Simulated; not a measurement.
Molecular dynamics of H6NSi

Input:

```yaml
crystal:
  periodic: [false, false, false]
  atoms:
    - { symbol: H, position_ang: [-0.608305, 0.005389, -0.117085] }
    - { symbol: "N", position_ang: [-0.971431, -0.644063, -1.572714] }
    - { symbol: Si, position_ang: [0.343804, 0.456119, 1.038746] }
    - { symbol: H, position_ang: [-0.296455, -0.079093, -2.115396] }
    - { symbol: H, position_ang: [-0.447099, -1.524222, -1.432365] }
    - { symbol: H, position_ang: [-0.437486, 1.052672, 2.161788] }
    - { symbol: H, position_ang: [1.310054, 1.463639, 0.506256] }
    - { symbol: H, position_ang: [1.106819, -0.730439, 1.530772] }
magnetization:
  spin_polarized: true
  initial_magnetization: 1
basis:
  gaussian: { orbitals: def2-SVP }
hamiltonian:
  xc: r2scan
md:
  timestep: 0.5
  n_steps: 200
  ensemble: nve
  temperature: 300.0
  initial_velocities: maxwell_boltzmann
  seed: 5264
```

Run as:

```bash
$ dft run input.yaml --threads 2 --pin off --max-ram 3072MiB --backend cpu --events-out ev --progress --plain --runs-dir out
```

It starts at the highest image of a converged band, a first-order saddle point between two minima.

Output, in part (one step line in 7, the closing report, with atoms numbered from 0):

```
md step     0: t =     0.00 fs  T =   300.0 K  F+E_penalty+E_count = -9457.27646969 eV  E_kin = 0.232668 eV  conserved = -9457.04380169 eV  (29 SCF iters)
md step     7: t =     3.50 fs  T =   222.5 K  F+E_penalty+E_count = -9457.21562135 eV  E_kin = 0.172544 eV  conserved = -9457.04307778 eV  (32 SCF iters)
md step    14: t =     7.00 fs  T =   128.1 K  F+E_penalty+E_count = -9457.14129912 eV  E_kin = 0.099326 eV  conserved = -9457.04197344 eV  (32 SCF iters)
md step    21: t =    10.50 fs  T =   167.8 K  F+E_penalty+E_count = -9457.17339205 eV  E_kin = 0.130101 eV  conserved = -9457.04329101 eV  (33 SCF iters)
md step    28: t =    14.00 fs  T =   207.4 K  F+E_penalty+E_count = -9457.20453279 eV  E_kin = 0.160826 eV  conserved = -9457.04370645 eV  (33 SCF iters)
md step    35: t =    17.50 fs  T =   148.2 K  F+E_penalty+E_count = -9457.15704873 eV  E_kin = 0.114909 eV  conserved = -9457.04213998 eV  (33 SCF iters)
md step    42: t =    21.00 fs  T =   185.1 K  F+E_penalty+E_count = -9457.18592608 eV  E_kin = 0.143570 eV  conserved = -9457.04235648 eV  (33 SCF iters)
md step    49: t =    24.50 fs  T =   248.4 K  F+E_penalty+E_count = -9457.23604387 eV  E_kin = 0.192669 eV  conserved = -9457.04337479 eV  (34 SCF iters)
md step    56: t =    28.00 fs  T =   215.9 K  F+E_penalty+E_count = -9457.21008772 eV  E_kin = 0.167428 eV  conserved = -9457.04265999 eV  (32 SCF iters)
md step    63: t =    31.50 fs  T =   212.3 K  F+E_penalty+E_count = -9457.20637315 eV  E_kin = 0.164664 eV  conserved = -9457.04170933 eV  (33 SCF iters)
md step    70: t =    35.00 fs  T =   390.3 K  F+E_penalty+E_count = -9457.34449814 eV  E_kin = 0.302717 eV  conserved = -9457.04178161 eV  (33 SCF iters)
md step    77: t =    38.50 fs  T =   946.0 K  F+E_penalty+E_count = -9457.78591854 eV  E_kin = 0.733691 eV  conserved = -9457.05222726 eV  (32 SCF iters)
md step    84: t =    42.00 fs  T =  1014.2 K  F+E_penalty+E_count = -9457.83832201 eV  E_kin = 0.786586 eV  conserved = -9457.05173629 eV  (32 SCF iters)
md step    91: t =    45.50 fs  T =   235.2 K  F+E_penalty+E_count = -9457.22352393 eV  E_kin = 0.182413 eV  conserved = -9457.04111121 eV  (35 SCF iters)
md step    98: t =    49.00 fs  T =   920.1 K  F+E_penalty+E_count = -9457.76029027 eV  E_kin = 0.713585 eV  conserved = -9457.04670481 eV  (32 SCF iters)
md step   105: t =    52.50 fs  T =   592.1 K  F+E_penalty+E_count = -9457.50463641 eV  E_kin = 0.459195 eV  conserved = -9457.04544108 eV  (31 SCF iters)
md step   112: t =    56.00 fs  T =   447.4 K  F+E_penalty+E_count = -9457.38870683 eV  E_kin = 0.346966 eV  conserved = -9457.04174075 eV  (34 SCF iters)
md step   119: t =    59.50 fs  T =   770.1 K  F+E_penalty+E_count = -9457.64034470 eV  E_kin = 0.597248 eV  conserved = -9457.04309712 eV  (33 SCF iters)
md step   126: t =    63.00 fs  T =   358.2 K  F+E_penalty+E_count = -9457.31009219 eV  E_kin = 0.277834 eV  conserved = -9457.03225784 eV  (31 SCF iters)
md step   133: t =    66.50 fs  T =   724.0 K  F+E_penalty+E_count = -9457.60477837 eV  E_kin = 0.561481 eV  conserved = -9457.04329746 eV  (33 SCF iters)
md step   140: t =    70.00 fs  T =   676.8 K  F+E_penalty+E_count = -9457.56665094 eV  E_kin = 0.524922 eV  conserved = -9457.04172899 eV  (33 SCF iters)
md step   147: t =    73.50 fs  T =   503.3 K  F+E_penalty+E_count = -9457.42470594 eV  E_kin = 0.390328 eV  conserved = -9457.03437793 eV  (31 SCF iters)
md step   154: t =    77.00 fs  T =   746.6 K  F+E_penalty+E_count = -9457.62272069 eV  E_kin = 0.579060 eV  conserved = -9457.04366119 eV  (34 SCF iters)
md step   161: t =    80.50 fs  T =   865.4 K  F+E_penalty+E_count = -9457.71548966 eV  E_kin = 0.671169 eV  conserved = -9457.04432090 eV  (33 SCF iters)
md step   168: t =    84.00 fs  T =   519.2 K  F+E_penalty+E_count = -9457.43521266 eV  E_kin = 0.402639 eV  conserved = -9457.03257348 eV  (31 SCF iters)
md step   175: t =    87.50 fs  T =   519.7 K  F+E_penalty+E_count = -9457.44363020 eV  E_kin = 0.403094 eV  conserved = -9457.04053593 eV  (32 SCF iters)
md step   182: t =    91.00 fs  T =  1212.6 K  F+E_penalty+E_count = -9457.98806933 eV  E_kin = 0.940476 eV  conserved = -9457.04759349 eV  (31 SCF iters)
md step   189: t =    94.50 fs  T =   899.7 K  F+E_penalty+E_count = -9457.74693915 eV  E_kin = 0.697765 eV  conserved = -9457.04917462 eV  (31 SCF iters)
md step   196: t =    98.00 fs  T =   431.8 K  F+E_penalty+E_count = -9457.37588612 eV  E_kin = 0.334924 eV  conserved = -9457.04096209 eV  (35 SCF iters)
md step   200: t =   100.00 fs  T =   619.4 K  F+E_penalty+E_count = -9457.52229244 eV  E_kin = 0.480391 eV  conserved = -9457.04190139 eV  (31 SCF iters)
Total energy: -9457.52230267 eV, -347.5575340842 hartree
Atom 0 at    -1.089547    -1.551416    -0.957309 Å, force     1.109636     2.713841    -3.129521 eV/Å
Atom 1 at    -1.021807    -0.708469    -1.815083 Å, force     0.222809    -2.162270     3.645330 eV/Å
Atom 2 at     0.431556     0.478529     1.176699 Å, force     0.392767    -0.646469    -0.098599 eV/Å
Atom 3 at    -1.749290    -0.169831    -1.334234 Å, force    -0.271963     0.663943    -0.476113 eV/Å
Atom 4 at    -0.157180    -0.121807    -1.596953 Å, force    -1.039265    -1.201046    -0.073171 eV/Å
Atom 5 at    -0.521521     1.587300     1.040994 Å, force    -0.146313     0.401478    -0.070199 eV/Å
Atom 6 at     1.665581     0.574794     0.305612 Å, force    -0.325485     0.117312     0.262731 eV/Å
Atom 7 at     0.734552     0.139488     2.600125 Å, force     0.057814     0.113212    -0.060458 eV/Å
Dipole moment:    -0.000658     0.108123     0.314776 e Å
```

All steps were run. The conserved energy stayed within 1.7 meV per atom of its start (net change 0.24 meV per atom), so the integration is sound. The kinetic energy rose, since the run started high on the potential surface and went downhill. It ends in pieces (H3N + H3Si), so much of that is their flight and rotation, not heat. A run of 0.1 ps of so small a system gives no equilibrium averages.

Between its relaxed ends the band would form H1–Si3 and break H1–N2. These pairs go: H1–Si3 1.56 → 3.31 Å, H1–N2 1.63 → 1.20 Å. In the last frame they stand as before the step (other bonds may differ from the relaxed reactants and products). It ends as H3N + H3Si. Pairs count as bonded within 1.25 times the sum of covalent radii (0.12 Å more for H–H).

Last frame:

```xyz
8
Properties=species:S:1:pos:R:3
H -1.089 -1.551 -0.957
N -1.022 -0.709 -1.815
Si 0.432 0.478 1.177
H -1.749 -0.170 -1.334
H -0.157 -0.122 -1.597
H -0.521 1.587 1.041
H 1.666 0.575 0.306
H 0.735 0.140 2.600
```

Run time: 4.9 min on 2 threads of AMD EPYC 7R43 64-Core Processor (Zen 3), with other jobs on the host, peak memory 0.17 GiB.
